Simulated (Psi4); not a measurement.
# CH4N (methyl amino radical): UCCSD/def2-TZVP

Aim: the vertical doublet–quartet gap of CH4N (methyl amino radical) at UCCSD/def2-TZVP, from 2 runs. 

Program for the calculation: Psi4 1.11.

**1. The structure to begin with**

The species is CH4N (6 atoms), meant as a doublet with charge 0. SMILES: `C[NH]`. Geometry: relaxed at PBE0-D4/def2-TZVP.

Bond lengths: C1–N2 1.430 Å, C1–H3 1.101 Å, C1–H4 1.091 Å, C1–H5 1.101 Å, N2–H6 1.025 Å. Angles: C1–N2–H6 106.9°, N2–C1–H3 111.4°, N2–C1–H4 110.8°, N2–C1–H5 111.7°, H3–C1–H4 108.5°, H3–C1–H5 105.6°, H4–C1–H5 108.6°.

**2. A single-point energy at UCCSD/def2-TZVP**

Contents of calc.in:

```
memory 1600 mb

molecule molecule1 {
  0 2
  C     -0.12869035    -0.51646215    -0.44843201
  N     -0.53706016     0.79954312     1.87536421
  H     -0.50512379     0.70581271    -2.09003709
  H     -1.34718575    -2.17564169    -0.57390982
  H      1.84985290    -1.12835547    -0.64666428
  H      0.66820716     2.31510348     1.88349003
  units bohr
  symmetry c1
  no_reorient
  no_com
}

set globals {
  basis def2-TZVP
  reference uhf
  puream true
  e_convergence 1e-09
  d_convergence 1e-08
  scf_type pk
  num_frozen_docc 2
  maxiter 100
}

energy('ccsd')
print_variables()
```

Launch:

```
$ psi4 calc.in calc.out -n 1
```

calc.out:

```text
[...]
  Running in c1 symmetry.
[...]
  Nuclear repulsion =   36.269361590304371
[...]
  Multiplicity = 2
[...]
  Nalpha       = 9
  Nbeta        = 8
[...]
    Number of basis functions: 86
[...]
   @UHF iter   1:   -94.52968825607935   -6.80241e-01   4.20856e-03 DIIS/ADIIS
[...]
   @UHF iter  16:   -94.63234944865381   -1.38556e-11   8.17219e-09 DIIS
[...]
   @S^2 Observed:                7.616567966E-01
[...]
    Orbital Energies [Eh]
    ---------------------
    Alpha Occupied:
       1A    -15.581438     2A    -11.247974     3A     -1.201730
       4A     -0.892778     5A     -0.648394     6A     -0.623675
       7A     -0.565592     8A     -0.454411     9A     -0.447463
    Alpha Virtual:
      10A      0.138751    11A      0.175786    12A      0.224696
      13A      0.230196    14A      0.257616    15A      0.333393
      16A      0.339259    17A      0.447454    18A      0.477403
      19A      0.511580    20A      0.538916    21A      0.582656
      22A      0.635526    23A      0.652094    24A      0.667332
      25A      0.714248    26A      0.742938    27A      0.858376
[...]
  @UHF Final Energy:   -94.63234944865381
   => Energetics <=
    Nuclear Repulsion Energy =             36.2693615903043707
    One-Electron Energy =                -199.1999677218255442
    Two-Electron Energy =                  68.2982566828673754
    Total Energy =                        -94.6323494486538124
  UHF NO Occupations:
  HONO-2 :    7  A 1.9989360
  HONO-1 :    8  A 1.9969134
[...]
 Multipole Moments:
 ------------------------------------------------------------------------------------
     Multipole            Electronic (a.u.)      Nuclear  (a.u.)        Total (a.u.)
 ------------------------------------------------------------------------------------
 L = 1.  Multiply by 2.5417464519 to convert [e a0] to [Debye]
 Dipole X            :          4.3530762           -3.8658127            0.4872635
 Dipole Y            :         -2.0608439            2.2149480            0.1541040
 Dipole Z            :         -9.5911229            9.0098362           -0.5812866
 Magnitude           :                                                    0.7739947
[...]
      * MP2 total energy                      =  -94.975278799294372
[...]
      * CCSD total energy                     =  -95.006707485298591
[...]
```

It took 22 s on 1 thread of AMD EPYC 9R45 (Zen 5), shared host; peak memory 0.8 GiB.

**3. The quartet**

Contents of job.in:

```
memory 1600 MB

molecule system {
  0 4
  C
  N 1 1.429627
  H 1 1.101213 2 111.41279
  H 1 1.091357 3 108.52124 2 122.23735
  H 1 1.100936 4 108.63069 3 -114.39386
  H 2 1.024701 1 106.90452 4 179.42107
  units angstrom
  symmetry c1
  no_reorient
  no_com
}

set {
  basis def2-TZVP
  reference uhf
  puream true
  e_convergence 1e-09
  d_convergence 1e-08
  scf_type pk
  num_frozen_docc 2
  maxiter 100
}

energy_value, wavefunction = energy("ccsd", return_wfn=True)
```

Launch:

```
$ psi4 job.in job.out -n 1
```

job.out:

```text
[...]
  Running in c1 symmetry.
[...]
  Nuclear repulsion =   36.269364035778828
[...]
  Multiplicity = 4
[...]
  Nalpha       = 10
  Nbeta        = 7
[...]
    Number of basis functions: 86
[...]
   @UHF iter   1:   -94.27949004543393   -4.30043e-01   3.22590e-03 DIIS/ADIIS
[...]
   @UHF iter  16:   -94.39436356541950   -1.27329e-11   9.75030e-09 DIIS
[...]
   @S^2 Observed:                3.767786506E+00
[...]
    Orbital Energies [Eh]
    ---------------------
    Alpha Occupied:
       1A    -15.754120     2A    -11.313024     3A     -1.359674
       4A     -0.985171     5A     -0.801106     6A     -0.730855
       7A     -0.704892     8A     -0.593574     9A     -0.559332
      10A     -0.116421
    Alpha Virtual:
      11A      0.134879    12A      0.189661    13A      0.199700
      14A      0.205804    15A      0.285528    16A      0.302260
      17A      0.376528    18A      0.391774    19A      0.438347
      20A      0.484989    21A      0.509556    22A      0.585916
      23A      0.590378    24A      0.607569    25A      0.643364
[...]
  @UHF Final Energy:   -94.39436356541950
   => Energetics <=
    Nuclear Repulsion Energy =             36.2693640357788283
    One-Electron Energy =                -197.4576126503319529
    Two-Electron Energy =                  66.7938850491336211
    Total Energy =                        -94.3943635654194964
  UHF NO Occupations:
  HONO-2 :    8  A 1.0000000
  HONO-1 :    9  A 1.0000000
[...]
 Multipole Moments:
 ------------------------------------------------------------------------------------
     Multipole            Electronic (a.u.)      Nuclear  (a.u.)        Total (a.u.)
 ------------------------------------------------------------------------------------
 L = 1.  Multiply by 2.5417464519 to convert [e a0] to [Debye]
 Dipole X            :         -2.1029525            0.7106778           -1.3922747
 Dipole Y            :         -1.2340010            0.4205178           -0.8134832
 Dipole Z            :          0.9593260           -2.0698315           -1.1105056
 Magnitude           :                                                    1.9579087
[...]
      * MP2 total energy                      =  -94.702598804704422
[...]
      * CCSD total energy                     =  -94.739399826919694
[...]
```

It took 27 s on 1 thread of AMD EPYC 9R45 (Zen 5), shared host; peak memory 0.81 GiB.

**4. Outcome**

Level: UCCSD/def2-TZVP, 2 core orbitals frozen.

| quantity | value |
| --- | --- |
| doublet: total energy | -95.00671 Eh |
| doublet: HOMO energy (Hartree–Fock orbitals) (highest over α and β) | -11.40 eV |
| doublet: LUMO energy (Hartree–Fock orbitals) (lowest over α and β) | 3.40 eV |
| doublet: correlation energy (2 core orbitals frozen) | -374.4 mEh |
| doublet: ⟨S²⟩ of the reference determinant | 0.762 |
| doublet: T1 diagnostic | 0.019 |
| quartet: total energy | -94.73940 Eh |
| quartet: HOMO energy (Hartree–Fock orbitals) (highest over α and β) | -3.17 eV |
| quartet: LUMO energy (Hartree–Fock orbitals) (lowest over α and β) | -0.64 eV |
| quartet: correlation energy (2 core orbitals frozen) | -345.0 mEh |
| quartet: ⟨S²⟩ of the reference determinant | 3.768 |
| quartet: T1 diagnostic | 0.052 |
| vertical energy of the quartet above the doublet | 7.274 eV |

What this shows: At this shape the quartet lies 7.27 eV (702 kJ/mol) above the doublet. The T1 diagnostic (quartet) of 0.052 is above the customary mark for such species, so a single reference may not serve.
